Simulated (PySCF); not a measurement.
Results of PBE in PySCF (GTH pseudopotentials, Gaussian basis, DZ basis) for zinc-blende AlAs.

The same calculation (at the measured cell, 22.677 Å³/atom) with different numerical settings:

```json
[
 {"run": "1", "k mesh": "2×2×2", "gap on the mesh (eV)": "1.196", "total energy (eV/atom)": "-113.4555"},
 {"run": "2", "k mesh": "3×3×3", "gap on the mesh (eV)": "1.877", "total energy (eV/atom)": "-114.2446"},
 {"run": "3", "k mesh": "4×4×4", "gap on the mesh (eV)": "1.369", "total energy (eV/atom)": "-114.4058"}
]
```

In the column total energy (eV/atom) the first row differs from the last by +0.9503 and the next to last by +0.1612.

The gap on the 3×3×3 mesh is too large because that mesh misses the X point, where the other two meshes have their lowest empty state.

The last row is no converged limit: the total energy still changes clearly with the k mesh, and the small basis stays fixed.

Spin–orbit coupling is not included.
